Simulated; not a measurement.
The same path of BFH2 + H4Si (9 atoms, charge 0, multiplicity 1) was run twice with different band settings. Lost on the way: B1–F2, Si5–H9. Made: B1–Si5, F2–H9.

Level of theory: RKS B3LYP-D4/def2-TZVP.

Relaxed end points:

```xyz
9
Properties=species:S:1:pos:R:3
B -0.058 0.629 -0.091
F 0.217 1.545 0.822
H 0.858 0.097 -0.642
H -1.205 0.407 -0.336
Si 0.137 -2.739 1.139
H -0.505 -2.901 -0.185
H 1.587 -3.011 1.030
H -0.480 -3.666 2.115
H -0.067 -1.346 1.607
```

```xyz
9
Properties=species:S:1:pos:R:3
B 0.098 -0.423 -0.230
F -0.174 0.404 1.774
H 1.096 0.186 -0.444
H -0.933 0.008 -0.634
Si 0.172 -2.314 0.483
H -0.825 -3.244 -0.104
H 1.502 -2.970 0.450
H -0.187 -2.213 1.947
H -0.265 -0.419 2.214
```

Common settings: movable images 7; climbing image yes; spring 5.0 eV/Å²; start path through a guess of the saddle point; force threshold 0.05 eV/Å; iteration limit 60; end points relaxed.

| run | optimiser | largest step |
| --- | --- | --- |
| 1 | quadratic models (default) | default |
| 2 | fire | 0.02 Å |

(1) What does each run give, and how far can it be trusted?

Results:

(1) Run 1: converged after 23 iterations, highest image 2.302 eV above the first end. Neighbouring images differ by up to 1.5 eV, so the band resolves the path poorly. A vibrational analysis at the climbing image gives one clearly imaginary mode, 1108i cm⁻¹: a first-order saddle point.
Run 2: not converged after 60 iterations, highest image 2.342 eV above the first end. The band didn't meet its force threshold, so its energies are provisional: the largest band force was still 0.07 eV/Å, and over the last iterations the top stayed at 2.35 eV.
The orbitals stay closed-shell, which can raise the energy where a bond breaks towards radicals; this wasn't checked here.

Cost: 5 timed runs behind this (1 unconverged or failed) lasted 18 s to 7.2 min of wall time each (median 39 s), on 4 threads of Arm Neoverse V1. Among them: B3LYP-D4/def2-TZVP relaxation (2 runs, 9 atoms), 18 to 22 s each; B3LYP-D4/def2-TZVP vibrational analysis, 39 s; B3LYP-D4/def2-TZVP path search (9 atoms), 3 min. The times give a sense of scale, and aren't a controlled comparison. The hosts were shared, so the times are rough. The program was a development build.
